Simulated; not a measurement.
# Structure relaxation of Sc3As

Theory: DFT PBE, scalar-relativistic, plane waves, PAW.

Sc3As was placed on the ReO3 structure type (Pm-3m, No. 221), with As in place of Re, Sc in place of O, at a guessed volume.

Input of the last, converged step (default PAW datasets):

```yaml
crystal:
  lattice:
    - [5.1315764651, 0.0, 0.0]
    - [0.0, 5.1315764651, 0.0]
    - [0.0, 0.0, 5.1315764651]
  atoms:
    - { symbol: Sc, position: [0.5, 0.0, 0.0] }
    - { symbol: Sc, position: [0.0, 0.5, 0.0] }
    - { symbol: Sc, position: [0.0, 0.0, 0.5] }
    - { symbol: As, position: [0.0, 0.0, 0.0] }
basis:
  ecutwfc: 420
kpoints:
  mp_grid: { grid: [10, 10, 10] }
hamiltonian:
  xc: pbe
scf:
  occupations: { method: gaussian, width: 0.1 }
output:
  forces: true
  stress: true
  eigenvalues: true
relax:
  adjacent_minimum: "off"
  f_tol: 0.01
  max_steps: 80
  cell: { stress_tol: 0.05 }
```

Launched as:

```bash
dft run input.yaml --threads 1 --pin off --max-ram 2560MiB --backend cpu --events-out ev --progress --plain --runs-dir out
```

The run took 29 s on 1 thread of Intel(R) Xeon(R) 6975P-C (Granite Rapids) (shared host), peak memory 0.55 GiB.

End of the output:

```
SCF converged after 5 iterations
Free energy (F): -11262.783705 eV
Harris-Foulkes:  -11262.783705 eV  (|F-HF|=7.28e-12)
Internal energy: -11262.721051 eV  (E = F + TS)
E sigma→0 (E₀):  -11262.752378 eV
Entropy (-TS):   -0.062653 eV (-15.663 meV/atom)
Fermi energy:    5.912512 eV
--- Per-component energies (eV) ---
  E_band       = -937.673316
  E_kinetic    = 885.344156
  E_local      = -6324.043508  (includes V_loc(G=0)·N_el)
  E_nonlocal   = -419.531624
  E_hartree    = 2750.999418
  E_xc         = -390.343026
  E_vxc        = -464.231559  (∫ρ·V_xc dr)
  E_paw        = -4702.404039  (= ΣΔE_a)
  E_vpaw       = -117.209558  (= ΣTr[D̂ρ^β])
  E_aug_tail   = 0.000039  (compensation charges beyond the density's cutoff)
  E_ewald      = -3062.742468
  E_smearing   = -0.062653  (= −TS)
  E_closure    =  0.000000  (closes the sum)
  Σ components = -11262.783705   (vs F -11262.783705, Δ=0.00e0)
--- Forces (eV/Å), atoms counted from 1 ---
  atom   1  Sc     0.00000000     0.00000000     0.00000000
  atom   2  Sc     0.00000000     0.00000000     0.00000000
  atom   3  Sc     0.00000000     0.00000000     0.00000000
  atom   4  As     0.00000000     0.00000000     0.00000000
  max |Σ_I F_I| component: 1.24e-28 eV/Å
--- Stress (GPa, compression-positive) ---
       -0.000397       0.000000       0.000000
        0.000000      -0.000397       0.000000
        0.000000       0.000000      -0.000397
  P = ⅓ Tr σ = -0.0004 GPa (-0.004 kbar)
--- Relaxed structure (3 steps of the walk, 3 accepted, 1 SCFs on fresh bases) ---
  F+E_penalty+E_count = -11262.78370452 eV   max|allowed force component| = 9.519e-29 eV/Å   (the final SCF, on the basis selected at the relaxed cell)
  cell:  # Å, volume = 135.7414 Å³
    - [5.139302, 0.000000, 0.000000]
    - [0.000000, 5.139302, 0.0]
    - [0.000000, 0.0, 5.139302]
  atoms:
    - { symbol: Sc, position: [0.500000, 0.000000, 0.000000] }
    - { symbol: Sc, position: [0.000000, 0.500000, 0.000000] }
    - { symbol: Sc, position: [0.000000, 0.000000, 0.500000] }
    - { symbol: As, position: [0.000000, 0.000000, 0.000000] }
```

Total energies depend on the potentials used, so only differences within one code and one set of settings carry meaning.

The result has space group Pm-3m (No. 221). Sc is coordinated by 2 As at 2.57 Å; As has 6 Sc at 2.57 Å.

Against the elements it lies at 0.20 eV/atom. Energies over the elements count from the elements' standard structures at the same level, with no empirical corrections.

For metals, differences of a few meV/atom aren't resolved.

A structure relaxed within its symmetry needn't be a true minimum.